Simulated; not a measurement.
**B2PLYP/6-31G(d) (spherical functions) run of C5H11N (SMILES NC1CCCC1)**

What is the energy change on altering one bond length of C5H11N at B2PLYP/6-31G* (spherical functions)? 

Program for the calculation: unnamed code.

39 further runs of the same task are left out: 39 set aside as unsound or not needed. Runs told in other sessions of the task aren't counted.

### 1 Starting point

C5H11N: 17 atoms, total charge 0, spin state singlet. SMILES: `NC1CCCC1`. The shape is that of a PBE0-D4/def2-TZVP optimisation. This is one conformer, not always the lowest.

Some bond lengths: N1–C2 1.449 Å, C2–C3 1.530 Å, C3–C4 1.525 Å, C4–C5 1.547 Å, C2–C6 1.526 Å, C5–C6 1.536 Å, N1–H7 1.013 Å, N1–H8 1.014 Å, C2–H9 1.098 Å, C3–H10 1.097 Å, C3–H11 1.093 Å, C4–H12 1.094 Å, C4–H13 1.092 Å, C5–H14 1.092 Å, C5–H15 1.092 Å, C6–H16 1.096 Å. Some angles: N1–C2–C3 118.3°, N1–C2–C6 112.2°, C3–C2–C6 102.3°, C2–C3–C4 103.5°, C3–C4–C5 105.0°, C4–C5–C6 105.9°, C2–C6–C5 105.5°, N1–C2–H9 107.1°, C3–C2–H9 108.0°, C6–C2–H9 108.5°.

### 2 A single-point energy at B2PLYP/6-31G(d) (spherical functions)

input.yaml reads:

```yaml
crystal:
  periodic: [false, false, false]
  atoms:
    - symbol: N
      position_ang: [0.078430, -1.999880, 1.073150]
    - symbol: C
      position_ang: [0.284580, -0.628120, 0.655630]
    - symbol: C
      position_ang: [0.798810, -0.371370, -0.762480]
    - symbol: C
      position_ang: [0.561930, 1.121590, -0.962150]
    - symbol: C
      position_ang: [-0.726990, 1.432220, -0.165450]
    - symbol: C
      position_ang: [-1.006610, 0.184610, 0.686010]
    - symbol: H
      position_ang: [0.946390, -2.520460, 1.038300]
    - symbol: H
      position_ang: [-0.568200, -2.461000, 0.442180]
    - symbol: H
      position_ang: [0.996070, -0.178700, 1.361310]
    - symbol: H
      position_ang: [0.191390, -0.957200, -1.464080]
    - symbol: H
      position_ang: [1.841340, -0.669270, -0.902090]
    - symbol: H
      position_ang: [1.402910, 1.685630, -0.548810]
    - symbol: H
      position_ang: [0.483790, 1.402360, -2.014090]
    - symbol: H
      position_ang: [-1.564690, 1.649430, -0.831030]
    - symbol: H
      position_ang: [-0.591440, 2.317620, 0.459040]
    - symbol: H
      position_ang: [-1.800200, -0.419720, 0.231070]
    - symbol: H
      position_ang: [-1.327510, 0.412290, 1.703480]
basis:
  gaussian:
    orbitals: 6-31G_st_-spherical.json
total_charge: 0
magnetization:
  spin_polarized: false
hamiltonian:
  xc: {name: B2PLYP}
correlation:
  frozen_orbitals: {C: 1, H: 0, "N": 1}
accuracy: high
output:
  orbitals: {seedname: orbitals}
```

The basis set 6-31G* is read from a file made from the Basis Set Exchange's data (not shown).

On the command line:

```
dft run input.yaml --threads 1 --pin off --max-ram 3480MiB --events-out events.jsonl --progress --plain --runs-dir runs
```

The log of the run:

```text
Warning: RAYON_NUM_THREADS=1 ignored (pool sized by the plan → 1); use --threads N
Functional definition: B2PLYP
  name "B2PLYP"
  parameter a = 0.53
  parameter c = 0.27
  exchange = (1 - a)*b88_x + a*exact_x
  correlation = (1 - c)*lyp_c + c*(mp2_os + mp2_ss)
2794 factors; integrals over basis functions are off by at most 3.3e-9 eV
mean field evaluation 1: about -6833.1789 eV, gradient 4.8e1 eV
mean field evaluation 2: about -6833.1735 eV, gradient 4.8e1 eV
mean field evaluation 4: about -6838.5160 eV, gradient 2.5e0 eV
mean field evaluation 8: about -6838.5314 eV, gradient 2.7e-2 eV
mean field evaluation 16: about -6838.5314 eV, gradient 4.8e-6 eV
mean field -6838.53135693 eV, -251.3113920440 hartree, gradient 4.7e-8 eV, S^2 0.000000; 0 other end points of the search recorded, 0 dependent functions left out
6 core orbitals not correlated: weight in the atoms' cores, before any rotation towards them, 1.000 or more for the frozen orbitals, at most 0.000 for the correlated occupied ones
reference -6838.53138173 eV, -251.3113929556 hartree; 18, 18 occupied and 82, 82 virtual orbitals, 2794 factors
second order -26.76461035 eV of doubles, -0.00000000 eV of singles
Total energy: -6845.75782652 eV, -251.5769599035 hartree
```

It took 20 s on 1 thread of Arm Neoverse V2, shared host; peak memory 0.46 GiB.

### 3 The distorted shape

input.yaml reads:

```yaml
crystal:
  periodic: [false, false, false]
  atoms:
    - {symbol: N, position_ang: [0.016589, -2.411383, 1.198398]}
    - {symbol: C, position_ang: [0.284580, -0.628120, 0.655630]}
    - {symbol: C, position_ang: [0.798810, -0.371370, -0.762480]}
    - {symbol: C, position_ang: [0.561930, 1.121590, -0.962150]}
    - {symbol: C, position_ang: [-0.726990, 1.432220, -0.165450]}
    - {symbol: C, position_ang: [-1.006610, 0.184610, 0.686010]}
    - {symbol: H, position_ang: [0.884549, -2.931963, 1.163548]}
    - {symbol: H, position_ang: [-0.630041, -2.872503, 0.567428]}
    - {symbol: H, position_ang: [0.996070, -0.178700, 1.361310]}
    - {symbol: H, position_ang: [0.191390, -0.957200, -1.464080]}
    - {symbol: H, position_ang: [1.841340, -0.669270, -0.902090]}
    - {symbol: H, position_ang: [1.402910, 1.685630, -0.548810]}
    - {symbol: H, position_ang: [0.483790, 1.402360, -2.014090]}
    - {symbol: H, position_ang: [-1.564690, 1.649430, -0.831030]}
    - {symbol: H, position_ang: [-0.591440, 2.317620, 0.459040]}
    - {symbol: H, position_ang: [-1.800200, -0.419720, 0.231070]}
    - {symbol: H, position_ang: [-1.327510, 0.412290, 1.703480]}
basis:
  gaussian:
    orbitals: 6-31G_st_-spherical.json
accuracy: high
output:
  orbitals: {seedname: orbitals}
correlation:
  frozen_orbitals: {C: 1, H: 0, "N": 1}
hamiltonian:
  xc: {name: B2PLYP}
```

The basis set 6-31G* is read from a file made from the Basis Set Exchange's data (not shown).

On the command line:

```
dft run input.yaml --threads 1 --pin off --max-ram 3480MiB --events-out events.jsonl --progress --plain --runs-dir runs
```

The log of the run (excerpt; [...] marks lines left out):

```text
Warning: RAYON_NUM_THREADS=1 ignored (pool sized by the plan → 1); use --threads N
[... 2 set-up lines as earlier in the session ...]
[...]
2781 factors; integrals over basis functions are off by at most 4.1e-9 eV
[...]
mean field -6836.93668263 eV, -251.2527888445 hartree, gradient 2.4e-8 eV, S^2 0.000000; 0 other end points of the search recorded, 0 dependent functions left out
6 core orbitals not correlated: weight in the atoms' cores, before any rotation towards them, 1.000 or more for the frozen orbitals, at most 0.000 for the correlated occupied ones
reference -6836.93670775 eV, -251.2527897676 hartree; 18, 18 occupied and 82, 82 virtual orbitals, 2781 factors
second order -27.22526553 eV of doubles, -0.00000000 eV of singles
Total energy: -6844.28752944 eV, -251.5229274823 hartree
```

Run time: 20 s. Hardware: 1 thread of Arm Neoverse V2, shared host; peak memory 0.46 GiB.

### 4 Summary of results

Level: B2PLYP/6-31G* (spherical functions), 6 core orbitals frozen.

| quantity | value |
| --- | --- |
| first shape: total energy | -251.57696 Eh |
| first shape: HOMO energy (SCF part's orbitals) | -7.75 eV |
| first shape: LUMO energy (SCF part's orbitals) | 3.76 eV |
| first shape: HOMO–LUMO gap (SCF part's orbitals) | 11.51 eV |
| distorted shape: total energy | -251.52293 Eh |
| distorted shape: HOMO energy (SCF part's orbitals) | -7.70 eV |
| distorted shape: LUMO energy (SCF part's orbitals) | 2.70 eV |
| distorted shape: HOMO–LUMO gap (SCF part's orbitals) | 10.40 eV |
| energy change with the N1–C2 bond stretched from 1.449 to 1.883 Å | 1.470 eV |

With the N1–C2 bond stretched from 1.449 to 1.883 Å the energy rises by 1.47 eV (34 kcal/mol). The first shape isn't relaxed at this level, so the change isn't measured from a minimum.
